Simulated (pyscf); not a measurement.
## Four-centre exchange: `[Cl][HfH]([Cl])[Cl]` + `[FH]` -> `[ClH]` + `[F][HfH]([Cl])[Cl]`

Gas phase, singlet surface, charge 0. Bonds broken: Cl1–Hf2, F6–H7. Bonds formed: Cl1–H7, Hf2–F6. Structures and frequencies: ωB97X-D3(BJ)/def2-SVP in PySCF.

Transition state (Å):

```xyz
7

Cl     1.8149     0.7760     0.9800
Hf    -0.5654    -0.0875     0.3238
Cl     0.0920    -1.9800    -0.8504
Cl    -2.8484     0.1437    -0.0466
H     -0.7250    -0.5438     2.0683
F     -0.1734     1.8980    -0.2363
H      0.9131     1.7492     0.2582
```

One imaginary mode, 546i cm⁻¹; descent along it reached the two sides named, in the forms told below.

| bond | change | reactant side (Å) | saddle | product side |
|---|---|---|---|---|
| Cl1–Hf2 | breaks | 2.376 | 2.6 | 2.9 |
| F6–H7 | breaks | 0.938 | 1.203 | 2.393 |
| Cl1–H7 | forms | 2.402 | 1.510 | 1.290 |
| Hf2–F6 | forms | 2.484 | 2.100 | 1.919 |

Electronic energies relative to the separated reactants (kcal/mol):

| level | barrier | reaction energy | reverse barrier |
|---|---|---|---|
| ωB97X-D3(BJ)/def2-TZVP | -0.9 | -2.4 | 1.5 |
| PBE/def2-TZVP | -3.3 | -6.7 | 3.4 |
| r²SCAN/def2-TZVP | -4.0 | -6.2 | 2.1 |
| B3LYP-D3(BJ)/def2-TZVP | -0.7 | -5.6 | 5.0 |
| PBE0-D3(BJ)/def2-TZVP | -1.4 | -4.1 | 2.7 |
| M06-2X/def2-TZVP | -0.4 | -2.6 | 2.2 |
| ωB97M-D3(BJ)/def2-TZVP | -0.1 | -6.3 | 6.1 |
| HF/def2-TZVP | 13.8 | -4.8 | 18.6 |

With ωB97M-D3(BJ)/def2-TZVP energies and thermal terms (ideal gas, 1 atm, RRHO with modes under 100 cm⁻¹ raised to 100, one conformer, R ln 2 for chiral ones without a mode under 150 cm⁻¹), in kcal/mol:

| T (K) | ΔH‡ | ΔG‡ | ΔH | ΔG |
|---|---|---|---|---|
| 298 | -2.1 | 7.9 | -7.5 | -8.4 |
| 600 | -2.4 | 18.2 | -7.6 | -9.2 |
| 900 | -2.0 | 28.4 | -7.6 | -10.0 |
| 1200 | -1.5 | 38.5 | -7.6 | -10.7 |

On the reactant side the descent ends in an adduct with a F–Hf contact, 8.6 kcal/mol under the separated species and 7.7 kcal/mol under the saddle at ωB97X-D3(BJ)/def2-TZVP. On the product side the descent ends in an adduct with a Cl–Hf contact, 8.1 kcal/mol under the separated species and 9.6 kcal/mol under the saddle at ωB97X-D3(BJ)/def2-TZVP. At ωB97X-D3(BJ)/def2-TZVP, PBE, r²SCAN, B3LYP-D3(BJ), PBE0-D3(BJ), M06-2X, ωB97M-D3(BJ) the saddle lies under the separated reactants, which points to a path from their complex (located at ωB97X-D3(BJ) alone). What is counted as formed (F–Hf) is already present as a longer contact in the reactant adduct; forming that adduct is a step of its own. What is counted as broken (Cl–Hf) persists as a longer contact in the product adduct; parting that adduct is a step of its own. One saddle was located; it need not be the lowest between these sides. Elements past Kr carry the def2 core potentials, without spin-orbit coupling.
